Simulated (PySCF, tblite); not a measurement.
# C₃H₇N: changes of charge

Aim: compute the changes of charge of C₃H₇N (`CN1CC1`).

Computed with tblite 0.8.0 and PySCF 2.14.0 and routines of our own; the level stands in each step. Atoms count from 0.

### Step 1. The starting structure

11 atoms, charge 0, multiplicity 1; geometry from: start built from the parent or by distance geometry.

### Step 2. Geometry optimisation with GFN2-xTB

Job settings and geometry (Å):

```
{"job": {"kind": "relax", "xc": "GFN2-xTB", "basis": "xTB"}, "charge": 0, "multiplicity": 1}
C      1.407500     0.274500     0.090300
N      0.054300     0.458300    -0.455500
C     -1.080700     0.399500     0.401700
C     -0.798900    -0.705800    -0.604500
H      1.974300    -0.485800    -0.449800
H      1.302300     0.084400     1.162700
H      1.953200     1.243100    -0.068700
H     -1.060600     0.053100     1.439400
H     -1.908900     1.074300     0.067400
H     -0.325000    -1.637400    -0.198700
H     -1.506700    -0.752900    -1.436400
```

Launch:

```
OMP_NUM_THREADS=1 python redox_run.py task.json out
```

This one command runs all jobs of the session in turn.

The log of the run:

```text
step      E/eV     max force
  0    -350.09982    1.568
  1    -350.22307    0.922
  2    -350.30327    0.583
  3    -350.33076    0.496
  4    -350.36149    0.586
  5    -350.38360    0.484
  6    -350.39964    0.262
  7    -350.40657    0.198
  8    -350.41067    0.193
  9    -350.41301    0.153
 10    -350.41450    0.089
 11    -350.41551    0.100
 12    -350.41642    0.088
 13    -350.41725    0.092
 14    -350.41796    0.080
 15    -350.41871    0.106
 16    -350.41974    0.113
 17    -350.42115    0.135
 18    -350.42272    0.127
 19    -350.42430    0.115
 20    -350.42624    0.183
 21    -350.42916    0.239
 22    -350.43355    0.270
 23    -350.43864    0.212
 24    -350.44305    0.171
 25    -350.44607    0.162
 26    -350.44842    0.233
 27    -350.45143    0.193
 28    -350.45474    0.131
 29    -350.45819    0.096
 30    -350.45897    0.100
 31    -350.46013    0.099
 32    -350.46088    0.080
 33    -350.46182    0.090
 34    -350.46264    0.079
 35    -350.46297    0.062
 36    -350.46344    0.049
 37    -350.46385    0.051
 38    -350.46411    0.037
 39    -350.46421    0.023
 40    -350.46426    0.024
 41    -350.46433    0.028
 42    -350.46444    0.031
 43    -350.46452    0.026
 44    -350.46456    0.011
 45    -350.46457    0.008
```

Along the way: (not every step is listed)

```
step  energy from step 0 (eV)  largest force (eV/Å)
   0                   0.0000                1.5684
   1                  -0.1232                0.9216
   2                  -0.2034                0.5828
   3                  -0.2309                0.4965
   4                  -0.2617                0.5859
   5                  -0.2838                0.4841
   6                  -0.2998                0.2616
   7                  -0.3067                0.1978
   8                  -0.3108                0.1934
  11                  -0.3157                0.1003
  14                  -0.3181                0.0799
  17                  -0.3213                0.1350
  20                  -0.3264                0.1825
  23                  -0.3388                0.2123
  26                  -0.3486                0.2328
  29                  -0.3584                0.0959
  32                  -0.3611                0.0799
  35                  -0.3631                0.0618
  38                  -0.3643                0.0372
  40                  -0.3644                0.0240
  41                  -0.3645                0.0279
  42                  -0.3646                0.0307
  43                  -0.3647                0.0264
  44                  -0.3647                0.0112
  45                  -0.3647                0.0082
```

Distances of close pairs at the start and the end, largest changes first:

```
  bond  before (Å)  after (Å)  change (Å)
 C2–C3       1.521      1.479      -0.042
 C2–H8       1.119      1.081      -0.038
 C3–H9       1.121      1.086      -0.035
 C0–H6       1.123      1.090      -0.033
 C0–N1       1.471      1.441      -0.030
 N1–C2       1.424      1.440      +0.016
C3–H10       1.093      1.081      -0.012
 N1–C3       1.451      1.440      -0.011
```

The final coordinates are the input of the step that follows.

### Step 3. Harmonic vibrations with GFN2-xTB

Job settings and geometry (Å):

```
{"job": {"kind": "ir", "xc": "GFN2-xTB", "basis": "xTB"}, "charge": 0, "multiplicity": 1}
C      1.363562     0.266784     0.064648
N      0.064915     0.394119    -0.545604
C     -1.084542     0.441183     0.320004
C     -0.810316    -0.748725    -0.514044
H      2.050366    -0.161488    -0.665419
H      1.360959    -0.368001     0.962811
H      1.720010     1.259981     0.338526
H     -0.933841     0.357763     1.392090
H     -1.859846     1.134139     0.024811
H     -0.472698    -1.653501    -0.017666
H     -1.387720    -0.916913    -1.412084
```

The log of the run:

```text
mode    cm-1     km/mol
  1     194.4      0.73
  2     371.4      1.34
  3     378.1      4.69
  4     791.0      4.94
  5     870.6     15.31
  6     958.0      0.00
  7     965.8      0.17
  8    1037.5      2.32
  9    1065.7      1.25
 10    1068.8      0.32
 11    1119.5      0.28
 12    1130.1      7.12
 13    1165.0      1.50
 14    1218.4     17.78
 15    1361.0      6.85
 16    1409.4      2.89
 17    1437.9      0.78
 18    1481.9      1.05
 19    1488.4     10.62
 20    1490.6      3.72
 21    2870.8     84.20
 22    3003.3      7.55
 23    3008.6     52.97
 24    3011.3     26.98
 25    3015.6     76.47
 26    3070.8     24.36
 27    3078.1     48.83
ZPE 251.586  H(298)-E 265.892  G(298)-E 182.247 kJ/mol  S 280.55 J/(mol K)
```

The strongest bands and the atoms that carry them (share of the mass-weighted mode):

```
cm⁻¹  km/mol                               atoms
 871    15.3  C0 22 %, N1 16 %, C3 11 %, C2 11 %
1218    17.8           N1 32 %, C0 13 %, H5 12 %
2871    84.2                             H5 93 %
3009    53.0           H7 38 %, H9 34 %, H6 16 %
3011    27.0                    H4 58 %, H6 32 %
3016    76.5                    H7 44 %, H9 43 %
3071    24.4                   H8 55 %, H10 38 %
3078    48.8                   H10 54 %, H8 37 %
```

### Step 4. Geometry optimisation at PBE0-D3(BJ)/def2-SVP

Settings changed since step 3:

```diff
@@ -1,2 +1,2 @@
-{"job": {"kind": "ir", "xc": "GFN2-xTB", "basis": "xTB"}, "charge": 0, "multiplicity": 1}
+{"job": {"xc": "PBE0", "basis": "def2-SVP", "d3": "d3bj", "grid": 1, "kind": "geom"}, "charge": 0, "multiplicity": 1}
 C      1.363562     0.266784     0.064648
```

The log of the run:

```text
step   0  E = -172.90176667  max force = 0.009845
step   1  E = -172.90273968  max force = 0.002089
step   2  E = -172.90275381  max force = 0.000058
optimisation converged
```

It took 6.9 s on 1 thread of Arm Neoverse V1, shared host.

Along the way:

```
step  energy from step 0 (eV)  largest force component (eV/Å)
   0                   0.0000                          0.5063
   1                  -0.0265                          0.1074
   2                  -0.0269                          0.0030
```

Distances of close pairs at the start and the end, largest changes first:

```
  bond  before (Å)  after (Å)  change (Å)
C3–H10       1.081      1.096      +0.015
 C2–H8       1.081      1.096      +0.015
 C3–H9       1.086      1.099      +0.013
 C2–H7       1.086      1.099      +0.013
 C0–H5       1.100      1.112      +0.012
 C0–H4       1.090      1.101      +0.011
 C0–H6       1.090      1.101      +0.011
 C2–C3       1.479      1.485      +0.006
```

The end geometry stands in the next job.

```
                         at the end point                 value
  point group (found at 0.08 Å tolerance)                    Cs
rotational constants (GHz, main isotopes)  16.780, 7.250, 6.143
                        dipole moment (D)                  1.18
```

### Step 5. Harmonic vibrations (C₃H₇N): PBE0-D3(BJ)/def2-SVP

Job settings and geometry (Å):

```
{"job": {"xc": "PBE0", "basis": "def2-SVP", "d3": "d3bj", "grid": 2, "kind": "hessian"}, "charge": 0, "multiplicity": 1}
C      1.356086     0.262864     0.056571
N      0.060932     0.397910    -0.558043
C     -1.084524     0.454510     0.312737
C     -0.814738    -0.744556    -0.520716
H      2.063861    -0.177361    -0.662707
H      1.350924    -0.375251     0.967397
H      1.737197     1.256180     0.339780
H     -0.917249     0.352211     1.394204
H     -1.873388     1.163802     0.038711
H     -0.467626    -1.644750     0.005728
H     -1.399064    -0.942976    -1.426091
```

The log of the run:

```text
coarse grid: 8664 points
cycle   1  E = -172.8635009700  dE =  4.068e-01  |g| = 2.389e-01  |ddm| = 3.183e+00
cycle   2  E = -172.8652184085  dE = -1.717e-03  |g| = 2.423e-01  |ddm| = 6.481e-01
cycle   3  E = -172.8799446679  dE = -1.473e-02  |g| = 5.447e-02  |ddm| = 3.382e-01
cycle   4  E = -172.8804804445  dE = -5.358e-04  |g| = 1.829e-02  |ddm| = 5.173e-02
cycle   5  E = -172.8805502790  dE = -6.983e-05  |g| = 4.065e-03  |ddm| = 1.679e-02
cycle   6  E = -172.8805539069  dE = -3.628e-06  |g| = 6.157e-04  |ddm| = 4.452e-03
final grid: 82224 points
cycle   7  E = -172.9027434038  dE = -1.986e-05  |g| = 6.552e-03  |ddm| = 2.047e-02
cycle   8  E = -172.9027406581  dE =  2.746e-06  |g| = 7.400e-03  |ddm| = 1.518e-02
cycle   9  E = -172.9027548943  dE = -1.424e-05  |g| = 7.234e-04  |ddm| = 8.288e-03
cycle  10  E = -172.9027550014  dE = -1.070e-07  |g| = 1.427e-04  |ddm| = 6.777e-04
cycle  11  E = -172.9027550055  dE = -4.116e-09  |g| = 2.452e-05  |ddm| = 1.323e-04
cycle  12  E = -172.9027550056  dE = -1.120e-10  |g| = 1.078e-05  |ddm| = 3.008e-05
cycle  13  E = -172.9027550056  dE = -2.927e-11  |g| = 1.166e-06  |ddm| = 9.992e-06
converged SCF energy = -172.9027550056

mode    cm-1
  1     248.7
  2     367.3
  3     383.6
  4     777.9
  5     846.1
  6     949.5
  7    1022.9
  8    1046.6
  9    1106.5
 10    1108.6
 11    1140.6
 12    1146.9
 13    1194.7
 14    1227.7
 15    1381.9
 16    1432.9
 17    1461.1
 18    1467.9
 19    1468.1
 20    1522.8
 21    2963.2
 22    3097.4
 23    3100.3
 24    3104.3
 25    3149.5
 26    3198.4
 27    3207.5
ZPE 257.932  H(298)-E 271.983  G(298)-E 188.921 kJ/mol  S 278.59 J/(mol K)
```

Wall time 89 s (1 thread of Arm Neoverse V1, shared host); peak memory 1.4 GiB.

Zero-point energy 257.93 kJ/mol (xTB gave 251.59).

### Step 6. Single point (C₃H₇N): wB97X-D3(BJ)/ma-def2-TZVP

Geometry: PBE0-D3(BJ)/def2-SVP.

Settings changed since step 5:

```diff
@@ -1,2 +1,2 @@
-{"job": {"xc": "PBE0", "basis": "def2-SVP", "d3": "d3bj", "grid": 2, "kind": "hessian"}, "charge": 0, "multiplicity": 1}
+{"job": {"kind": "sp", "xc": "wB97X", "basis": "ma-def2-TZVP", "d3": "d3bj", "grid": 2}, "charge": 0, "multiplicity": 1}
 C      1.356086     0.262864     0.056571
```

The log of the run:

```text
coarse grid: 8664 points
cycle   1  E = -173.3776635393  dE =  6.218e-01  |g| = 2.476e-01  |ddm| = 2.195e+00
cycle   2  E = -173.3898717304  dE = -1.221e-02  |g| = 1.506e-01  |ddm| = 3.413e-01
cycle   3  E = -173.3937767044  dE = -3.905e-03  |g| = 5.577e-02  |ddm| = 1.263e-01
cycle   4  E = -173.3943987768  dE = -6.221e-04  |g| = 9.342e-03  |ddm| = 4.082e-02
cycle   5  E = -173.3944256359  dE = -2.686e-05  |g| = 2.699e-03  |ddm| = 1.369e-02
cycle   6  E = -173.3944282744  dE = -2.638e-06  |g| = 7.599e-04  |ddm| = 4.220e-03
final grid: 82224 points
cycle   7  E = -173.3809506715  dE = -3.620e-05  |g| = 2.243e-03  |ddm| = 3.716e-02
cycle   8  E = -173.3809516232  dE = -9.517e-07  |g| = 1.297e-03  |ddm| = 3.809e-03
cycle   9  E = -173.3809519887  dE = -3.655e-07  |g| = 2.189e-04  |ddm| = 8.900e-04
cycle  10  E = -173.3809520079  dE = -1.914e-08  |g| = 7.753e-05  |ddm| = 4.409e-04
cycle  11  E = -173.3809520095  dE = -1.689e-09  |g| = 3.219e-05  |ddm| = 1.088e-04
converged SCF energy = -173.3809520095
```

It took 8.9 s on 1 thread of Arm Neoverse V1, shared host; peak memory 0.62 GiB.

The fields below are evaluated on a grid from the run's orbitals.

Frontier orbitals at wB97X/ma-def2-TZVP, with the share of their density that lies nearest to each atom:

```
orbital  energy (eV)                                                lies on
   HOMO        -9.24                 N1 58 %; H5 8 %; C2, C3 about 8 % each
   LUMO         1.22  H5, H7, H9 about 16 % each; 4 H atoms about 12 % each
```

ELF in a plane through or near 5 of the atoms.

Values, 10 rows by 14 columns:
```
0.00 0.00 0.00 0.00 0.00 0.00 0.00 0.00 0.00 0.00 0.00 0.00 0.00 0.00
0.00 0.00 0.00 0.00 0.00 0.00 0.00 0.00 0.00 0.02 0.01 0.00 0.00 0.00
0.00 0.00 0.00 0.19 0.38 0.02 0.00 0.02 0.26 0.85 0.89 0.07 0.00 0.00
0.00 0.00 0.40 0.99 1.00 0.47 0.06 0.29 0.71 1.00 1.00 0.66 0.00 0.00
0.00 0.00 0.30 0.96 0.99 0.55 0.57 0.81 0.50 0.79 0.75 0.11 0.00 0.00
0.00 0.00 0.06 0.54 0.81 0.50 0.60 0.33 0.36 0.30 0.13 0.01 0.00 0.00
0.00 0.00 0.50 0.99 1.00 0.52 0.31 0.66 0.61 0.97 0.97 0.38 0.00 0.00
0.00 0.00 0.07 0.91 0.97 0.20 0.01 0.09 0.59 0.98 0.99 0.49 0.00 0.00
0.00 0.00 0.00 0.00 0.00 0.00 0.00 0.00 0.04 0.20 0.17 0.00 0.00 0.00
0.00 0.00 0.00 0.00 0.00 0.00 0.00 0.00 0.00 0.00 0.00 0.00 0.00 0.00
```
The map spans 9.1 Å across and 7.8 Å up, centred on the molecule. Atoms in the plane (x, y in Å): N1 (0.0, 0.0), H4 (-1.9, -0.9), H6 (-1.9, 0.9), H8 (1.7, 1.3), H10 (1.7, -1.3).

On the surface of density 0.002 e/bohr³ the electrostatic potential runs from -1.62 V near N1 to 0.79 V near H7.

### Step 7. Single point (C₃H₇N+ (doublet)): wB97X-D3(BJ)/ma-def2-TZVP

Geometry: PBE0-D3(BJ)/def2-SVP, that of another charge or spin state.

Settings changed since step 6:

```diff
@@ -1,2 +1,2 @@
-{"job": {"kind": "sp", "xc": "wB97X", "basis": "ma-def2-TZVP", "d3": "d3bj", "grid": 2}, "charge": 0, "multiplicity": 1}
+{"job": {"kind": "sp", "xc": "wB97X", "basis": "ma-def2-TZVP", "d3": "d3bj", "grid": 2}, "charge": 1, "multiplicity": 2}
 C      1.356086     0.262864     0.056571
```

The log of the run:

```text
final grid: 82224 points
cycle   1  E = -172.9888452737  dE = -1.186e-02  |g| = 3.738e-01  |ddm| = 4.764e-01
cycle   2  E = -172.9828157031  dE =  6.030e-03  |g| = 3.886e-01  |ddm| = 3.643e-01
cycle   3  E = -173.0447532201  dE = -6.194e-02  |g| = 2.380e-02  |ddm| = 2.029e-01
cycle   4  E = -173.0451139011  dE = -3.607e-04  |g| = 1.063e-02  |ddm| = 2.071e-02
cycle   5  E = -173.0452372486  dE = -1.233e-04  |g| = 3.850e-03  |ddm| = 1.270e-02
cycle   6  E = -173.0452745717  dE = -3.732e-05  |g| = 1.981e-03  |ddm| = 7.713e-03
cycle   7  E = -173.0452851748  dE = -1.060e-05  |g| = 9.589e-04  |ddm| = 4.077e-03
cycle   8  E = -173.0452892670  dE = -4.092e-06  |g| = 5.371e-04  |ddm| = 2.788e-03
cycle   9  E = -173.0452908911  dE = -1.624e-06  |g| = 2.145e-04  |ddm| = 2.095e-03
cycle  10  E = -173.0452911759  dE = -2.847e-07  |g| = 5.908e-05  |ddm| = 1.089e-03
cycle  11  E = -173.0452911874  dE = -1.153e-08  |g| = 2.018e-05  |ddm| = 1.893e-04
cycle  12  E = -173.0452911884  dE = -9.842e-10  |g| = 6.783e-06  |ddm| = 5.306e-05
converged SCF energy = -173.0452911884
```

Wall time 14 s (1 thread of Arm Neoverse V1, shared host); peak memory 0.69 GiB.

### Step 8. Geometry optimisation with GFN2-xTB

This step treats C₃H₇N+ (doublet), labelled `C[N+]1CC1` (the label fixes atoms and charge, not where charge and spin sit).

Job settings and geometry (Å):

```
{"job": {"kind": "relax", "xc": "GFN2-xTB", "basis": "xTB"}, "charge": 1, "multiplicity": 2}
C      1.372300     0.256700     0.051300
N      0.050200     0.406600    -0.581100
C     -1.067100     0.446900     0.315900
C     -0.817200    -0.729900    -0.541300
H      2.060600    -0.181200    -0.651400
H      1.339900    -0.377000     0.958600
H      1.737600     1.262000     0.328800
H     -0.905800     0.361200     1.399200
H     -1.864400     1.157000     0.037500
H     -0.477000    -1.647400     0.011000
H     -1.406000    -0.946900    -1.433000
```

The log of the run:

```text
step      E/eV     max force
  0    -336.49263    4.367
  1    -336.78832    2.330
  2    -336.89526    0.941
  3    -336.92510    0.513
  4    -336.96075    0.640
  5    -336.99048    0.740
  6    -337.02834    0.689
  7    -337.05659    0.469
  8    -337.08223    0.411
  9    -337.09840    0.347
 10    -337.10922    0.341
 11    -337.11615    0.218
 12    -337.12208    0.227
 13    -337.12930    0.250
 14    -337.13614    0.284
 15    -337.14143    0.202
 16    -337.14608    0.214
 17    -337.15031    0.258
 18    -337.15494    0.226
 19    -337.15972    0.150
 20    -337.16349    0.149
 21    -337.16631    0.150
 22    -337.16865    0.150
 23    -337.17046    0.098
 24    -337.17175    0.084
 25    -337.17254    0.065
 26    -337.17295    0.041
 27    -337.17315    0.029
 28    -337.17325    0.024
 29    -337.17332    0.021
 30    -337.17338    0.020
 31    -337.17342    0.010
 32    -337.15121    0.754
 33    -337.16659    0.394
 34    -337.17295    0.194
 35    -337.17363    0.117
 36    -337.17402    0.033
 37    -337.17407    0.028
 38    -337.17414    0.013
 39    -337.17414    0.008
```

Relaxation path: (not every step is listed) (the energy doesn't fall at every step)

```
step  energy from step 0 (eV)  largest force (eV/Å)
   0                   0.0000                4.3670
   1                  -0.2957                2.3302
   2                  -0.4026                0.9414
   3                  -0.4325                0.5128
   4                  -0.4681                0.6403
   5                  -0.4978                0.7398
   6                  -0.5357                0.6892
   7                  -0.5640                0.4691
   8                  -0.5896                0.4111
  10                  -0.6166                0.3410
  12                  -0.6294                0.2273
  14                  -0.6435                0.2838
  16                  -0.6534                0.2139
  18                  -0.6623                0.2257
  20                  -0.6709                0.1490
  22                  -0.6760                0.1505
  24                  -0.6791                0.0842
  26                  -0.6803                0.0414
  28                  -0.6806                0.0241
  30                  -0.6807                0.0196
  32                  -0.6586                0.7542
  34                  -0.6803                0.1944
  35                  -0.6810                0.1171
  36                  -0.6814                0.0327
  37                  -0.6814                0.0283
  38                  -0.6815                0.0132
  39                  -0.6815                0.0078
```

Close pairs (by a distance rule), those that changed most:

```
 bond  before (Å)  after (Å)  change (Å)
C0–N1       1.473      1.382      -0.091
N1–C2       1.433      1.396      -0.037
C3–H9       1.124      1.087      -0.036
N1–C3       1.430      1.397      -0.033
C2–C3       1.477      1.506      +0.029
C0–H4       1.077      1.098      +0.021
C2–H8       1.103      1.087      -0.016
C0–H6       1.105      1.092      -0.013
```

The final coordinates are the input of the step that follows.

### Step 9. Harmonic vibrations with GFN2-xTB

Job settings and geometry (Å):

```
{"job": {"kind": "ir", "xc": "GFN2-xTB", "basis": "xTB"}, "charge": 1, "multiplicity": 2}
C      1.457446     0.287276     0.047444
N      0.104382     0.154935    -0.201477
C     -1.151725     0.435167     0.339732
C     -0.875494    -0.804545    -0.469501
H      2.028163     0.063841    -0.863807
H      1.817810    -0.450867     0.788547
H      1.687087     1.287848     0.419481
H     -1.264883     0.405813     1.421294
H     -1.729675     1.232932    -0.119772
H     -0.779158    -1.784264    -0.007439
H     -1.263054    -0.854527    -1.483620
```

The log of the run:

```text
mode    cm-1     km/mol
  1     -24.2      7.16
  2     154.3     10.17
  3     327.8      2.05
  4     711.3     33.66
  5     789.3      0.86
  6     897.2      1.02
  7     965.4      7.65
  8     984.7     27.14
  9    1042.2     15.42
 10    1058.8      7.04
 11    1062.6     26.11
 12    1070.1      6.36
 13    1136.4     47.60
 14    1156.0     58.20
 15    1321.1    126.15
 16    1326.3     77.24
 17    1371.1     75.44
 18    1389.6     22.32
 19    1397.0      1.85
 20    1556.6     42.18
 21    2802.9     38.34
 22    2928.6     40.72
 23    3002.0      1.21
 24    3008.8     12.03
 25    3011.4     30.27
 26    3014.3     26.10
 27    3018.2     36.85
ZPE 242.410  H(298)-E 258.746  G(298)-E 168.165 kJ/mol  S 303.81 J/(mol K)
```

Which atoms move in the most intense modes:

```
cm⁻¹  km/mol                                atoms
1136    47.6   C3 26 %, C2 21 %, N1 13 %, H9 12 %
1156    58.2   N1 29 %, H6 16 %, C0 13 %, C2 12 %
1321   126.2            H6 38 %, H5 29 %, H4 22 %
1326    77.2            H5 38 %, H4 38 %, H6 18 %
1371    75.4  H7 27 %, H8 26 %, H9 21 %, H10 20 %
1557    42.2            N1 54 %, C2 17 %, C3 17 %
2803    38.3                              H5 90 %
2929    40.7                              H4 90 %
```

(Continued in part 2 of 2.)
